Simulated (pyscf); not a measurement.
# Routes from `[PH2][GaH2]` + `[H][H]`

Candidate steps break at most two bonds and form at most two. Each was searched with GFN2-xTB (tblite) first. PySCF, gas phase, ωB97X-D3(BJ)/def2-SVP geometries. Energies: ωB97M-D3(BJ)/def2-TZVP, kcal/mol, from the separated reactants, singlet surface; ΔG‡ with ideal gas, 1 atm, RRHO with modes under 100 cm⁻¹ raised to 100, one conformer, R ln 2 for chiral ones without a mode under 150 cm⁻¹.

| products | type | ΔE‡ | ΔE | ΔG‡ 298 K | ΔG‡ 900 K | ν‡ (cm⁻¹) |
|---|---|---|---|---|---|---|
| H₂P–GaH₂ + H₂ | four-centre exchange (Ga–H, H–H broken, Ga–H, H–H formed) | 28.6 | 0.0 | 37.9 | 56.2 | 1523i |
| PH₃ + GaH₃ | four-centre exchange | 30.6 | +5.7 | 39.7 | 57.9 | 1353i |
| H₂P–GaH₂ + H₂ | four-centre exchange (H–P, H–H broken, H–P, H–H formed) | 94.5 | 0.0 | 102.0 | 119.7 | 2094i |

Row 2: On the product side the descent ends in a complex, 4.8 kcal/mol under the separated species and 26.2 kcal/mol under the saddle at ωB97X-D3(BJ)/def2-TZVP. 

Plain bond fissions and candidates not yet searched are not listed, and one of them may be faster. Each barrier is that of the saddle found; lower ones may exist. Elements up to Kr have no core potential and no relativistic terms here.
